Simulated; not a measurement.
System: C4H7 (charge 0, doublet). SMILES: [CH]=C(C)C
Geometry from a B3LYP-D3(BJ)/def2-TZVP optimisation:
```xyz
11

C      0.0051    -0.0033     1.4978
C      0.0006     0.0247     0.1893
H      0.0103    -0.7489     2.2776
C     -0.0064     1.3118    -0.5953
H     -0.0071     2.1803     0.0604
H      0.8706     1.3657    -1.2469
H     -0.8883     1.3598    -1.2408
C      0.0020    -1.2451    -0.6366
H      0.0071    -2.1375    -0.0126
H     -0.8809    -1.2769    -1.2815
H      0.8806    -1.2710    -1.2875
```
Charge 0, spin multiplicity 2.

Wanted: enthalpy of formation at 298 K, in kcal/mol. Set-up: open shells spin-unrestricted; 6-31G* and kin with 6d, 5d where marked; spin-orbit terms left out; non-relativistic; no dispersion term unless named. Ab initio and DFT rows: single points at B3LYP-D3(BJ) geometries, with unscaled harmonic terms from B3LYP/6-31G* at its own minima, enthalpies of formation by atomisation with measured atoms.

| species | coefficient | E at B3LYP/6-31G*, Eh | E at wB97X-V/def2-TZVPD, Eh | H(298 K) - E, kcal/mol |
|---|---|---|---|---|
| [CH]=C(C)C | +1 | -156.53902 | -156.54379 | 63.53 |
| C atom | -4 | -37.84628 | -37.84665 | - |
| H atom | -7 | -0.50027 | -0.50049 | - |

The atoms take no thermal term, since their enthalpies of formation at 0 K are used: the result is the sum of coefficient times E, plus the molecule's thermal term, plus number times (enthalpy of formation minus H(298) - H(0)) over the atoms. Measured values of the atoms (G2/97 table in ASE), kcal/mol:

```
atom  number  enthalpy of formation of the gas at 0 K  H(298) - H(0) of the element's standard state
----  ------  ---------------------------------------  ---------------------------------------------
C          4                                   169.98                                           0.25
H          7                                    51.63                                           1.01
```

 1 Eh = 627.5095 kcal/mol.

Problem. Compute it at each level from the table.

Solution. 
- B3LYP/6-31G*: the sum of coefficient times E is -1.65201 Eh, or -1036.65 kcal/mol; the thermal terms add 63.53; the atoms' measured terms add 1033.26. Result: 60.1 kcal/mol.
- wB97X-V/def2-TZVPD: the sum of coefficient times E is -1.65376 Eh, or -1037.75 kcal/mol; the thermal terms add 63.53; the atoms' measured terms add 1033.26. Result: 59.0 kcal/mol.
